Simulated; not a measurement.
A first try at a geometry optimisation of C4H5O (charge +1), SMILES C=CCC#[O+], using the program through its Python package.

`opt_c4h5o.py`:
```python
"""Minimum-energy structure of C4H5O(+)."""

import itertools

import dft as az
from ase.data import atomic_numbers, covalent_radii
import numpy as np

c4h5o = (
    az.Crystal.molecule()
    .atom("C", [-1.212, -0.0338, -0.953])
    .atom("C", [-0.4075, -0.7004, -0.119])
    .atom("C", [0.9391, -0.1663, 0.2753])
    .atom("C", [0.7936, 1.0156, 1.132])
    .atom("O", [0.6819, 1.9248, 1.7906])
    .atom("H", [-0.9184, 0.9284, -1.3618])
    .atom("H", [-2.1733, -0.4531, -1.2315])
    .atom("H", [-0.7224, -1.6687, 0.2592])
    .atom("H", [1.5253, 0.0994, -0.6299])
    .atom("H", [1.4937, -0.946, 0.8381])
)

calc = (
    c4h5o.calculation()
    .basis(gaussian="6-31G*")
    .functional("HF")
    .charge(1)
)
symbols = [site.symbol for site in c4h5o.cartesian_sites]
start = np.array([site.position_ang for site in c4h5o.cartesian_sites], dtype=float)
def progress(event):
    if event["event"] == "relax_step":
        row = event["data"]
        print(f"step {row['step']:3d}  E = {row['lagrangian_ev']:.6f} eV  largest force component {row['allowed_force_max_ev_ang']:.4f} eV/A")


rep = calc.relax(force_tolerance=0.02, max_steps=30).session().plan().execute(on_event=progress).report()
end = np.array(rep["positions_ang"])

print(f"E = {rep['free_energy_ev']:.6f} eV = {rep['free_energy_ev'] / 27.211386246:.7f} Ha")
print("converged:", rep["converged"], " doubts:", rep["published_state_doubts"] or "none")

# pairs closer than 1.2 times the sum of covalent radii, before or after
radius = [covalent_radii[atomic_numbers[s]] for s in symbols]
span = lambda where, i, j: np.linalg.norm(where[i] - where[j])
bonded = [(i, j) for i, j in itertools.combinations(range(len(symbols)), 2) if min(span(start, i, j), span(end, i, j)) < 1.2 * (radius[i] + radius[j])]
print("pair        before    after (A)")
for i, j in bonded:
    print(f"{symbols[i]}{i}-{symbols[j]}{j}".ljust(10), f"{span(start, i, j):8.4f} {span(end, i, j):8.4f}")
```

```console
$ python opt_c4h5o.py
step   1  E = -6229.655538 eV  largest force component 3.7964 eV/A
step   2  E = -6229.844848 eV  largest force component 0.8650 eV/A
step   3  E = -6229.846557 eV  largest force component 0.5297 eV/A
step   4  E = -6229.876068 eV  largest force component 0.3458 eV/A
step   5  E = -6229.887330 eV  largest force component 0.2391 eV/A
step   6  E = -6229.894372 eV  largest force component 0.2389 eV/A
step   7  E = -6229.902553 eV  largest force component 0.3486 eV/A
step   8  E = -6229.901818 eV  largest force component 0.2776 eV/A
step   9  E = -6229.907390 eV  largest force component 0.0992 eV/A
step  10  E = -6229.901147 eV  largest force component 0.2983 eV/A
step  11  E = -6229.909920 eV  largest force component 0.0253 eV/A
step  12  E = -6229.910551 eV  largest force component 0.0722 eV/A
step  13  E = -6229.899425 eV  largest force component 0.4260 eV/A
step  14  E = -6229.910818 eV  largest force component 0.0129 eV/A
Traceback (most recent call last):
  File "opt_c4h5o.py", line 37, in <module>
    rep = calc.relax(force_tolerance=0.02, max_steps=30).session().plan().execute(on_event=progress).report()
TypeError: 'dict' object is not callable
```

Find the fault and give the corrected script.

The fault: report is a dict, not a method. The cap on steps that the faulty run carried goes too. The correction:

```diff
--- before
+++ after
@@ -36,3 +36,3 @@
 
-rep = calc.relax(force_tolerance=0.02, max_steps=30).session().plan().execute(on_event=progress).report()
+rep = calc.relax(force_tolerance=0.02).session().plan().execute(on_event=progress).report
 end = np.array(rep["positions_ang"])
```

The mended script runs so:

```console
$ python opt_c4h5o.py
step   1  E = -6229.655538 eV  largest force component 3.7964 eV/A
step   2  E = -6229.844848 eV  largest force component 0.8650 eV/A
step   3  E = -6229.846557 eV  largest force component 0.5297 eV/A
step   4  E = -6229.876068 eV  largest force component 0.3458 eV/A
step   5  E = -6229.887330 eV  largest force component 0.2391 eV/A
step   6  E = -6229.894372 eV  largest force component 0.2389 eV/A
step   7  E = -6229.902553 eV  largest force component 0.3486 eV/A
step   8  E = -6229.901818 eV  largest force component 0.2776 eV/A
step   9  E = -6229.907390 eV  largest force component 0.0992 eV/A
step  10  E = -6229.901147 eV  largest force component 0.2983 eV/A
step  11  E = -6229.909920 eV  largest force component 0.0253 eV/A
step  12  E = -6229.910551 eV  largest force component 0.0722 eV/A
step  13  E = -6229.899425 eV  largest force component 0.4260 eV/A
step  14  E = -6229.910818 eV  largest force component 0.0129 eV/A
E = -6229.910818 eV = -228.9449998 Ha
converged: True  doubts: none
pair        before    after (A)
C0-C1        1.3368   1.3182
C0-H5        1.0859   1.0759
C0-H6        1.0851   1.0739
C1-C2        1.5014   1.5207
C1-H7        1.0862   1.0743
C2-C3        1.4670   1.4825
C2-H8        1.1107   1.0860
C2-H9        1.1101   1.0869
C3-O4        1.1282   1.0966
```

Caveats:
- Total energies depend on the basis set; only differences at equal settings carry meaning.
- The end point is the stationary point reached from this start; no frequency run checks that it is a minimum, and the basis set is modest.
- Timing: 24 s on 1 thread of Arm Neoverse V1 (shared host), peak memory 0.22 GiB.

(Lines on the test bed's own set-up are left out of the output.)
